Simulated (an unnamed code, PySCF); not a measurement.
Species: C$_{6}$H$_{13}$Cl, net charge 0, singlet state. 
Geometry from a B3LYP-D3(BJ)/def2-TZVP (unnamed code) optimisation:
SMILES: CCCC[C@H](C)Cl
```xyz
20

C     -3.6728    -0.4475    -0.2247
C     -2.3661    -0.8433     0.4564
C     -1.1339    -0.2930    -0.2573
C      0.1713    -0.6883     0.4237
C      1.4326    -0.2003    -0.2692
C      2.7066    -0.7308     0.3577
Cl     1.4886     1.6297    -0.2503
H     -3.7087    -0.8190    -1.2517
H     -3.7808     0.6389    -0.2635
H     -4.5379    -0.8501     0.3052
H     -2.2976    -1.9349     0.5119
H     -2.3699    -0.4860     1.4913
H     -1.1991     0.7963    -0.3099
H     -1.1243    -0.6513    -1.2930
H      0.2385    -1.7819     0.4678
H      0.1789    -0.3346     1.4589
H      1.3978    -0.4473    -1.3300
H      3.5877    -0.3479    -0.1552
H      2.7671    -0.4453     1.4086
H      2.7159    -1.8221     0.2955
```
Charge 0, spin multiplicity 1.


Wanted: enthalpy of formation at 298 K (from the atomisation energy, B3LYP-D3(BJ)/def2-TZVP harmonic zero-point and thermal terms from PySCF, and the atoms' enthalpies of formation in the G2/97 table; no spin-orbit terms, and no core term in the frozen-core levels), in eV. Valence correlation only, unless marked. UHF or UKS for open shells. No spin-orbit coupling. Non-relativistic. The coupled-cluster limit lacks core correlation, which all-electron functionals hold. Basis-set limits of correlation are two-point, X^-3; Hartree-Fock from the larger set. [CCSD(T)-MP2]/basis is that difference in the basis named.

| level | program | enthalpy of formation at 298 K (eV) | minus last row |
|---|---|---|---|
| BLYP-D4/def2-TZVPD | unnamed code + dftd4 | -1.48 | 0.66 |
| B97M-V/def2-TZVPD | unnamed code | -2.13 | 0.01 |
| PBE0/def2-SVP | unnamed code | -3.08 | -0.94 |
| PBE0-D4/def2-TZVP | unnamed code + dftd4 | -2.68 | -0.54 |
| r2SCAN0-D4/def2-TZVPD | unnamed code + dftd4 | -1.60 | 0.54 |
| MP2/cc-pV(D+d)Z | unnamed code | 2.45 | 4.59 |
| RI-MP2/aug-cc-pV(Q+d)Z | unnamed code | -2.38 | -0.24 |
| CCSD/aug-cc-pV(D+d)Z | unnamed code | 3.33 | 5.47 |
| CCSD(T) with core electrons (1s frozen past Ne)/cc-pwCVTZ | unnamed code | -0.73 | 1.41 |
| RI-MP2/CBS(aug-cc-pV(T+d)Z,aug-cc-pV(Q+d)Z)+[CCSD(T)-MP2]/aug-cc-pV(T+d)Z | unnamed code | -2.14 | 0.00 |
